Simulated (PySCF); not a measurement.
Simulated outer-valence photoelectron spectrum of `C1=C(C#C)C1`. Computed with EOM-IP-CCSD/aug-cc-pVDZ in PySCF, restricted Hartree–Fock reference, 5 core orbitals frozen, non-relativistic, gas phase, PBE0-D3(BJ)/def2-SVP geometry.

Each root has a Gaussian of 0.6 eV full width with its one-hole share as area; cross sections and vibrations are left out, and the highest printed point is 100.

| ionisation energy (eV) | intensity |
| --- | --- |
| 8.4 | 0 |
| 8.6 | 2 |
| 8.8 | 11 |
| 9.0 | 33 |
| 9.2 | 53 |
| 9.4 | 47 |
| 9.6 | 27 |
| 9.8 | 27 |
| 10.0 | 46 |
| 10.2 | 53 |
| 10.4 | 34 |
| 10.6 | 11 |
| 10.8 | 2 |
| 11.0 | 2 |
| 11.2 | 12 |
| 11.4 | 44 |
| 11.6 | 88 |
| 11.8 | 100 |
| 12.0 | 65 |
| 12.2 | 24 |
| 12.4 | 5 |
| 12.6 | 3 |
| 12.8 | 14 |
| 13.0 | 37 |
| 13.2 | 53 |
| 13.4 | 42 |
| 13.6 | 18 |
| 13.8 | 4 |
| 14.0 | 0 |
| 14.2 | 0 |
| 14.4 | 0 |
| 14.6 | 1 |
| 14.8 | 7 |
| 15.0 | 26 |
| 15.2 | 48 |
| 15.4 | 48 |
| 15.6 | 26 |
| 15.8 | 8 |
| 16.0 | 1 |
| 16.2 | 0 |
| 16.4 | 3 |
| 16.6 | 13 |
| 16.8 | 36 |
| 17.0 | 54 |
| 17.2 | 49 |
| 17.4 | 44 |
| 17.6 | 52 |
| 17.8 | 47 |
| 18.0 | 24 |
| 18.2 | 7 |
| 18.4 | 1 |

Task: Where are the maxima, and how many lines lie under the curve?

Result: 7 maxima, at 9.3, 10.2, 11.7, 13.2, 15.3, 17.1 and 17.7 eV, from 8 lines. At this width some lines have no maximum of their own.

Task: List the lines with their holes.

Result: 
```csv
E (eV),leading hole (HF orbital),area,Koopmans (eV)
9.26,HOMO,0.96,9.15
10.15,HOMO-1,0.96,10.43
11.67,HOMO-3,0.95,12.59
11.82,HOMO-2,0.94,12.32
13.22,HOMO-4,0.94,14.40
15.30,HOMO-5,0.92,16.59
17.02,HOMO-6,0.93,18.94
17.69,HOMO-7,0.91,19.70
```

The widest gap, 2.08 eV, lies between 13.22 and 15.30 eV. Only orbitals with −ε under 21 eV, eight at most, were ionised, so the high end of the curve may lack lines.

Cost: the PySCF run behind this (9 atoms in its input) took 3.5 min of wall time on one thread of Arm Neoverse V1, with a peak memory of 2.7 GiB. The host was shared with other jobs, which can slow a run.
